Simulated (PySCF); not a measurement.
Isomers of C3H5NO.

All values: CAM-B3LYP/def2-SVPD (PySCF) at GFN2-xTB geometries, gas phase, one conformer each. Core orbitals are frozen in the response; Δα² is half the sum of the squared differences of the principal polarisabilities.

**Question.** Rank by mean static polarisability, highest first.
A. `N1CCOC=1` (2-oxazoline)
B. `[CH2:1]=[CH:2][NH:3][CH:4]=[O:5]` with C1–C2–N3–C4 180°, C2–N3–C4–O5 0°
C. `[CH2:1]=[CH:2][C:3]([NH2:4])=[O:5]` with C1–C2–C3–N4 180°
D. `[CH3:1][C@H:2]([OH:3])[C:4]#[N:5]` with C1–C2–O3–H -61°

**Answer.** B (7.71 Å³), C (7.31 Å³), D (6.63 Å³), A (6.41 Å³).

**Question.** Rank by HOMO–LUMO gap, lowest first.
A. `[CH2:1]=[CH:2][C:3]([NH2:4])=[O:5]` with C1–C2–C3–N4 180° (acrylamide)
B. `[CH3:1][C@H:2]([OH:3])[C:4]#[N:5]` with C1–C2–O3–H -61° (lactonitrile)
C. `[CH2:1]=[CH:2][NH:3][CH:4]=[O:5]` with C1–C2–N3–C4 180°, C2–N3–C4–O5 0°
D. 2-oxazoline (`C1=NCCO1`)

**Answer.** C (8.82 eV), A (8.99 eV), D (10.00 eV), B (11.23 eV).

All values together:

```tsv
SMILES	μ (D)	HOMO (eV)	LUMO (eV)	α (Å³)	Δα (Å³)
C1=NCCO1	1.72	-8.70	1.30	6.41	2.00
C[C@H](O)C#N	3.34	-10.54	0.69	6.63	2.03
C=CNC=O	3.62	-8.29	0.53	7.71	5.76
C=CC(N)=O	3.75	-9.03	-0.04	7.31	4.35
```

Conformers: `[CH3:1][C@H:2]([OH:3])[C:4]#[N:5]` with C1–C2–O3–H -61°; `[CH2:1]=[CH:2][NH:3][CH:4]=[O:5]` with C1–C2–N3–C4 180°, C2–N3–C4–O5 0°; `[CH2:1]=[CH:2][C:3]([NH2:4])=[O:5]` with C1–C2–C3–N4 180°.

Cost: 4 timed runs behind this (TDDFT CAM-B3LYP/def2-SVPD; inputs of 10 atoms) took 9.6 to 20 s of wall time each, on one thread (processor not recorded).
